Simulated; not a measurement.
bcc W, treated with HSE06 (PAW).

An unreconstructed slab of the (100) face, relaxed with r²SCAN and not again with HSE06 (forces of up to 0.19 eV/Å remain), has 8 atoms, two equal faces of 10.041 Å² each and an energy of -83080.0800 eV. A bulk cell of 2 atoms with the same orientation and in-plane k mesh has -20771.4978 eV. Energies are extrapolated to zero smearing.

Settings: plane-wave cutoff 500 eV, 8×8×1 k mesh (along the axes of the cell as run), Fermi–Dirac smearing 0.1 eV, scalar-relativistic PAW data made under PBE.

Worked out: γ = (E_slab − N E_bulk per atom)/2A = [-83080.0800 − 8 × (-20771.4978/2)]/(2 × 10.041) = 0.2944 eV/Å². With 16.022 J/m² per eV/Å² this is 4.72 J/m², or 2.96 eV per surface cell and face.

Note: exact exchange on metals is sensitive to the k mesh and can open a false gap; the run warned that the count of filled bands differs between k points; the run warned that its SCF threshold was loose for the stress; the run warned of electron density left in the vacuum; the run warned that its exchange threshold was loose for the stress.
